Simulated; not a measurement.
C4H4O2, SMILES `C#CC(=O)OC`. Charge 0, multiplicity 1. The geometry is a stationary point of PBE0-D4/def2-TZVP.

```xyz
10

C     2.188    0.441    1.868
C     1.233    0.441    1.143
C     0.068    0.508    0.289
O    -0.642    1.472    0.197
O    -0.106   -0.635   -0.375
C    -1.237   -0.655   -1.245
H     3.036    0.441    2.512
H    -1.148    0.122   -2.005
H    -2.156   -0.493   -0.680
H    -1.237   -1.641   -1.703
```

What is the dipole moment at B3LYP/def2-TZVPP? (Best estimate.)

The calculation gave: 1.87 D, with components (0.60, -1.73, -0.35) D in this frame, pointing from negative to positive charge.

And with PBE, r2SCAN, ωB97M-V? (Best estimate.)

The program gave: PBE 1.82 D, r2SCAN 1.87 D, ωB97M-V 1.86 D.

Give the Mulliken charges with B3LYP, ωB97M-V, r2SCAN in def2-TZVPP. (Estimate.)

The program gave:
```tsv
atom	B3LYP	ωB97M-V	r2SCAN
C1	0.19	0.12	0.19
C2	-0.35	-0.28	-0.25
C3	0.22	0.25	0.17
O4	-0.30	-0.30	-0.33
O5	-0.24	-0.24	-0.24
C6	-0.15	-0.20	-0.02
H7	0.26	0.24	0.24
H8	0.12	0.14	0.08
H9	0.12	0.14	0.08
H10	0.13	0.14	0.08
```

B3LYP here is the variant with VWN-RPA as its local correlation; programs differ in this.

Wall times of runs on this molecule (10 atoms): PBE0-D4/def2-TZVPP single point, 1.3 s; B97M-V/def2-TZVPP single point, 3 s; wB97M-V/def2-TZVPP single point, 4 s; PBE0-D4/def2-TZVP relaxation, 13 s; PBE0-D4/def2-TZVP vibrational analysis, 74 s. They ran on 4 threads of Intel Xeon Platinum 8488C. The hosts were shared with other jobs. The program was a development build.
